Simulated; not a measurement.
# FH3Si: harmonic frequencies at the relaxed geometry

At which frequencies does FH3Si vibrate? Aim: harmonic frequencies at the relaxed geometry, for FH3Si, run from a script.

All numbers are computed with an electronic-structure code, driven from Python. Level of theory: PBE0/def2-SVP.

## 1. The system

Bond lengths: F1–Si2 1.562 Å, Si2–H3 1.504 Å, Si2–H4 1.512 Å, Si2–H5 1.483 Å. Angles: F1–Si2–H3 109.6°, F1–Si2–H4 109.5°, F1–Si2–H5 110.4°, H3–Si2–H4 110.7°, H3–Si2–H5 109.5°, H4–Si2–H5 107.1°.

No structure file is read: the coordinates are typed or built in the script.

## 2. Script

The input, freq.py:

```python
"""Harmonic frequencies of FH3Si at its relaxed geometry."""

import dft
import numpy as np

BASIS = "def2-SVP"
FUNCTIONAL = "pbe0"

geometry_ang = [
    ("F", (-1.274, 0.1593, 0.8512)),
    ("Si", (0.0114, -0.0127, -0.0189)),
    ("H", (-0.3763, -0.1807, -1.4626)),
    ("H", (0.7949, -1.2107, 0.4675)),
    ("H", (0.894, 1.1711, 0.1214)),
]
mol = dft.Crystal.molecule()
for symbol, xyz in geometry_ang:
    mol = mol.atom(symbol, xyz)

setup = mol.calculation().basis(gaussian=BASIS).functional(FUNCTIONAL)
symbols = [site.symbol for site in mol.cartesian_sites]
start = np.array([site.position_ang for site in mol.cartesian_sites], dtype=float)
def progress(event):
    if event["event"] == "relax_step":
        row = event["data"]
        print(f"step {row['step']:3d}  E = {row['lagrangian_ev']:.6f} eV  max force {row['allowed_force_max_ev_ang']:.4f} eV/A")


report = setup.relax(force_tolerance=0.003).session().plan().execute(on_event=progress).report
end = np.array(report["positions_ang"])

print("bond        before    after (A)")
for i, j in [(0, 1), (1, 2), (1, 3), (1, 4)]:
    d0, d1 = (np.linalg.norm(xyz[i] - xyz[j]) for xyz in (start, end))
    print(f"{symbols[i]}{i}-{symbols[j]}{j}".ljust(10), f"{d0:8.4f} {d1:8.4f}")

# frequencies need a stationary point, so they are taken at the relaxed geometry
minimum = dft.Crystal.molecule()
for symbol, xyz in zip(symbols, end):
    minimum = minimum.atom(symbol, xyz.tolist())
vibrating = (
    minimum.calculation()
    .basis(gaussian=BASIS)
    .functional(FUNCTIONAL)
    .phonons(temperatures=(200, 600, 100))
)
vib = vibrating.run(threads=1, pin="off").report["vibrations"]
sums = vib["harmonic_sums"]
modes = [m["omega_inv_cm"] for m in sums["modes_at_gamma"] if m["rigid_motion"] == "no"]
for number, w in enumerate(modes, start=1):
    print(f"mode {number:2d} {w:9.1f} 1/cm {w / 8065.544 * 1000:8.2f} meV")
print("imaginary modes:", sum(w < 0 for w in modes), " zero-point energy:", round(sums["zero_point_energy_ev"], 4), "eV")
print("T (K)   F_vib (eV)   S_vib (meV/K)   C_vib (meV/K)")
for row in zip(sums["temperatures_k"], sums["vibrational_free_energy_ev"], vib["entropy_ev_per_k"], vib["heat_capacity_ev_per_k"]):
    print(f"{row[0]:6.1f} {row[1]:11.4f} {1000 * row[2]:13.4f} {1000 * row[3]:15.4f}")

# all hydrogen replaced by deuterium
heavier = vibrating.phonons(masses={"H": 2.014102}).run(threads=1, pin="off").report["vibrations"]["harmonic_sums"]
print("deuterated (1/cm):", " ".join(f"{m['omega_inv_cm']:.0f}" for m in heavier["modes_at_gamma"] if m["rigid_motion"] == "no"))
print("zero-point energy falls by", round(sums["zero_point_energy_ev"] - heavier["zero_point_energy_ev"], 4), "eV")
```

## 3. Running it

Started as:

```
> python freq.py
```

What it wrote:

```text
step   1  E = -10633.637274 eV  max force 2.3119 eV/A
step   2  E = -10633.696937 eV  max force 1.1810 eV/A
step   3  E = -10633.723477 eV  max force 0.0926 eV/A
step   4  E = -10633.723894 eV  max force 0.0008 eV/A
bond        before    after (A)
F0-Si1       1.5617   1.6247
Si1-H2       1.5043   1.4890
Si1-H3       1.5118   1.4890
Si1-H4       1.4833   1.4890
mode  1     727.4 1/cm    90.18 meV
mode  2     727.4 1/cm    90.19 meV
mode  3     882.3 1/cm   109.39 meV
mode  4     945.6 1/cm   117.24 meV
mode  5     945.6 1/cm   117.24 meV
mode  6    1012.1 1/cm   125.48 meV
mode  7    2262.0 1/cm   280.45 meV
mode  8    2269.0 1/cm   281.32 meV
mode  9    2269.0 1/cm   281.32 meV
imaginary modes: 0  zero-point energy: 0.7464 eV
T (K)   F_vib (eV)   S_vib (meV/K)   C_vib (meV/K)
 200.0      0.7461        0.0089          0.0436
 300.0      0.7437        0.0453          0.1468
 400.0      0.7364        0.1017          0.2476
 500.0      0.7231        0.1661          0.3297
 600.0      0.7031        0.2323          0.3964
deuterated (1/cm): 548 548 685 685 713 907 1609 1641 1641
zero-point energy falls by 0.19 eV
```

Wall time 54 s (1 thread of Intel Xeon Platinum 8259CL at 2.50GHz (Skylake/Cascade Lake), shared host); peak memory 0.18 GiB.

Lines on the test bed's own set-up are left out of the output.

## 4. What each run gave

The 3 runs, in the order started:

| run | kind of run | energy from run 1 (eV) | SCF cycles in all | CPU time (s) |
| --- | --- | --- | --- | --- |
| 1 | relaxation | 0.0000 | 42 | 6.7 |
| 2 | phonons | 0.0000 | 168 | 23 |
| 3 | phonons | 0.0000 | 168 | 24 |

## 5. The relaxation of run 1, step by step

Relaxation path:

```
step  E - E(step 1) (eV)  largest force component (eV/Å)
   1              0.0000                          2.3119
   2             -0.0597                          1.1810
   3             -0.0862                          0.0926
   4             -0.0866                          0.0008
```

Step 1 is the start.

Before: Bond lengths: F1–Si2 1.562 Å, Si2–H3 1.504 Å, Si2–H4 1.512 Å, Si2–H5 1.483 Å. Angles: F1–Si2–H3 109.6°, F1–Si2–H4 109.5°, F1–Si2–H5 110.4°, H3–Si2–H4 110.7°, H3–Si2–H5 109.5°, H4–Si2–H5 107.1°.

After: Bond lengths: F1–Si2 1.625 Å, Si2–H3 1.489 Å, Si2–H4 1.489 Å, Si2–H5 1.489 Å. Angles: F1–Si2–H3 108.6°, F1–Si2–H4 108.6°, F1–Si2–H5 108.5°, H3–Si2–H4 110.4°, H3–Si2–H5 110.4°, H4–Si2–H5 110.4°.

## 6. Vibrations

Frequencies (cm⁻¹; negative: imaginary): 727, 727, 882, 946, 946, 1012, 2262, 2269, 2269.

## 7. What came out

| quantity | value |
| --- | --- |
| runs compared | 3 |
| highest frequency | 2269 cm⁻¹ |
| imaginary modes | 0 |
| zero-point energy | 0.746 eV |

**Reading.** Run 1: After 3 moves the largest shift is 0.035 Å, of atom 2 (Si). All frequencies are real, so the geometry is a minimum. The values are harmonic; measured fundamentals also hold anharmonic shifts, mostly downward for stretches. The frequencies are harmonic and unscaled, in a modest basis. 
